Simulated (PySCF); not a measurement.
Constitutional and geometric isomers with formula C3H6O. Gas-phase values, no solvent. One relaxed conformer stands for each flexible species; it need not be the lowest. Strings in code marks are SMILES.

Calculation: B3LYP-D3(BJ)/def2-TZVP (PySCF 2.14.0). All candidates: neutral, multiplicity 1. B3LYP has the VWN-RPA correlation part, as in Gaussian. 

```
Quantity          Value
-------------  --------
HOMO–LUMO gap   6.70 eV
HOMO           -6.11 eV
```

Which member has these values?
(A) `C/C=C/O` (C–C–O–H torsion 180°)
(B) `C=C(C)O` (C–C–O–H torsion 0°)
(C) `C=COC` (C–C–O–C torsion 0°)
(D) `CCC=O` (C–C–C–O torsion 124°)

A, `C/C=C/O` (C–C–O–H torsion 180°). The others give `C=C(C)O` (C–C–O–H torsion 0°): 7.03 eV, -6.40 eV; `CCC=O` (C–C–C–O torsion 124°): 6.16 eV, -7.17 eV; `C=COC` (C–C–O–C torsion 0°): 7.12 eV, -6.50 eV
